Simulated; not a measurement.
Geometry (Å), basis def2-TZVPD:
```xyz
5

O      0.89541    -0.76996    -0.01969
C     -0.45896    -0.20397     0.20136
O     -0.57728     1.03717    -0.06337
H      1.37622     0.03121    -0.27699
H     -1.16751    -0.94513    -0.26666
```

Output of a run of the program:

```
Functional definition: HSE06
integrals: 0.04 GiB planned
644 factors; their error is unknown
integrals: 0.07 GiB planned
81 factors; integrals over basis functions are off by at most 3.0e-6 eV
mean field: 0.52 GiB planned
mean field evaluation 1: about -5158.3050 eV, gradient 1.2e1 eV
mean field evaluation 2: about -5157.3944 eV, gradient 2.0e1 eV
mean field evaluation 4: about -5158.8842 eV, gradient 1.7e0 eV
mean field evaluation 8: about -5158.8955 eV, gradient 4.4e-2 eV
mean field evaluation 16: about -5158.9051 eV, gradient 9.6e-5 eV
mean field -5158.90506200 eV, -189.5862641969 hartree, gradient 3.7e-5 eV, S^2 0.754407; 1 other end points of the search recorded, 0 dependent functions left out
the calculation of the forces begins
reference -5158.90510422 eV, -189.5862657486 hartree; 13, 12 occupied and 122, 123 virtual orbitals, 644 factors
Total energy: -5158.90510422 eV, -189.5862657486 hartree
Atom 0 at     0.895410    -0.769955    -0.019687 Å, force    -0.465082     0.298815     0.100599 eV/Å
Atom 1 at    -0.458958    -0.203972     0.201355 Å, force     0.409194     0.111426    -0.485920 eV/Å
Atom 2 at    -0.577280     1.037174    -0.063373 Å, force     0.013106    -0.465486     0.166085 eV/Å
Atom 3 at     1.376220     0.031213    -0.276992 Å, force    -0.051010    -0.087531     0.046617 eV/Å
Atom 4 at    -1.167511    -0.945127    -0.266664 Å, force     0.093792     0.142776     0.172619 eV/Å
Dipole moment:     0.215634    -0.137703    -0.160762 e Å
```

Write an input that produces this run.

Several could match; the one computed here: 
Input:
```yaml
crystal:
  periodic: [false, false, false]
  atoms:
    - {symbol: O, position_ang: [0.89541029, -0.76995511, -0.01968689]}
    - {symbol: C, position_ang: [-0.45895806, -0.20397243, 0.20135540]}
    - {symbol: O, position_ang: [-0.57728033, 1.03717373, -0.06337258]}
    - {symbol: H, position_ang: [1.37621960, 0.03121290, -0.27699242]}
    - {symbol: H, position_ang: [-1.16751096, -0.94512725, -0.26666413]}
basis:
  gaussian:
    orbitals: def2-TZVPD
hamiltonian:
  xc: {name: HSE06}
total_charge: -1
magnetization: {spin_polarized: true, initial_magnetization: 1}
output: {forces: true}
```
